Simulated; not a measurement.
The input, for the program:

```yaml
crystal:
  periodic: [false, false, false]
  atoms:
    - {symbol: Ge, position_ang: [0.000000, 0.000000, 0.000000]}
    - {symbol: Be, position_ang: [0.000000, 0.000000, 4.790000]}
basis:
  gaussian: {orbitals: pcseg-2, fitting: {mean_field: def2-universal-jkfit}}
magnetization: {spin_polarized: false, initial_magnetization: 2}
hamiltonian: {pseudopotentials: {relativity: none}}
correlation: {method: CCSDT(Q), electrons: outside_noble_gas}
```

```sh
$ dft run in.yaml --threads 1 --pin off --events-out ev --progress --plain --max-ram 2393MiB
```

Question: What does the program do with this input?

Answer: Refused. The input was made wrong on purpose (a method name that the input doesn't accept), so the run isn't a sound calculation of what was asked.
```
Error: YAML parse error: error: line 10 column 23: unknown variant `CCSDT(Q)`, expected one of mp2, rpa, ccsd, ccsd_t, bccd, bccd_t, ccsdt, ccsdt_q, ccsdt_q_b, ccsdtq, fci, sc_nevpt2, fic_nevpt4_sd, fic_mrcisd_q, fic_mrcisd_q_relaxed
  --> <input>:10:23
   |
 8 | magnetization: {spin_polarized: false, initial_magnetization: 2}
 9 | hamiltonian: {pseudopotentials: {relativity: none}}
10 | correlation: {method: CCSDT(Q), electrons: outside_noble_gas}
   |                       ^ unknown variant `CCSDT(Q)`, expected one of mp2, rpa, ccsd, ccsd_t, bccd, bccd_t, ccsdt, ccsdt_q, ccsdt_q_b, ccsdtq, fci, sc_nevpt2, fic_nevpt4_sd, fic_mrcisd_q, fic_mrcisd_q_relaxed
```

Time and hardware: the CCSD(T)/pcseg-2 run behind this (2 atoms in its input) lasted 0.03 s of wall time on one thread of Arm Neoverse V1. The host was shared with other jobs. The program was a development build.
